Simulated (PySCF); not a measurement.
Metal–ligand bonds in Ta(F)4–Y. All species are isolated molecules in the gas phase. One relaxed conformer stands for each flexible species; it need not be the lowest. Multiplicities are imposed; where one is given, others were not computed. Strings in code marks are SMILES.

All values below come from TPSSh-D3(BJ)/def2-TZVP // PBE-D3(BJ)/def2-SVP (PySCF). 

```tsv
species	highest occupied spin orbital (eV)
Y = OH	–
Y = CH3	–
Y = OCH3 ([Ta(F)4(OCH3)])	–
free radical OH (`[OH]`)	[?]
free radical NH2	-7.98
free radical CH3 (`[CH3]`)	-6.06
free radical OCH3 (`[O]C`)	-6.88
free radical SH (`[SH]`)	-6.75
```

Q: Some entries are withheld; supply them.

A: 
- free radical OH (`[OH]`), highest occupied spin orbital (eV): -8.07
